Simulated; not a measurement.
Input file:

```yaml
crystal:
  periodic: [false, false, false]
  atoms:
    - { symbol: H, position_ang: [1.087522, -1.026353, -0.985993] }
    - { symbol: Cl, position_ang: [1.939862, -1.727687, -1.711024] }
    - { symbol: Si, position_ang: [-0.57151, 0.523832, 0.510476] }
    - { symbol: H, position_ang: [0.209579, 1.752696, 0.879392] }
    - { symbol: H, position_ang: [-0.923067, -0.333443, 1.692149] }
    - { symbol: H, position_ang: [-1.742286, 0.810955, -0.385] }
magnetization:
  spin_polarized: true
  initial_magnetization: 1
basis:
  gaussian: { orbitals: cc-pVDZ }
hamiltonian:
  xc: b3lyp
relax:
  f_tol: 0.03
  max_steps: 50
```

Launched with:

```bash
$ dft run input.yaml --threads 1 --pin off --max-ram 2048MiB --backend cpu --events-out ev --progress --plain --runs-dir out
```

Hardware: 1 thread of Arm Neoverse V2, on a shared host.

**Question.** Roughly how long does this run take, and how much memory?

**Answer.** 16 s, with a peak of 0.13 GiB, for 7 ionic steps.
